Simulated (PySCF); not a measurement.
Input for PySCF:
```python
from pyscf import gto, scf, mp

mol = gto.M(
    atom='''
Si    0.00000000   -0.00000000   -0.00000000
H    -0.00225122    1.46487536   -0.01035909
H     1.26905148   -0.73079251   -0.03772063
H    -1.26680026   -0.73408285    0.04807972
''',
    basis='def2-svp',
    charge=1,
    spin=2,
    verbose=4,
)

mf = scf.UHF(mol)
mf.kernel()

pt = mp.MP2(mf)
pt.kernel()
print('E(MP2) = %.10f' % pt.e_tot)
mf.analyze()
```

Task: Give the total energy at the level PySCF with MP2/def2-SVP.

Result: -290.1473 Eh

Task: What MP2 correlation energy does MP2/def2-SVP give?

Result: -0.0880 Eh

Task: What is the computed nuclear repulsion energy (MP2/def2-SVP)?

Result: 15.7975 Eh

Task: Give the number of basis functions at the level MP2/def2-SVP.

Result: 33

These values belong to the state on which the SCF converged, which isn't shown to be the lowest.
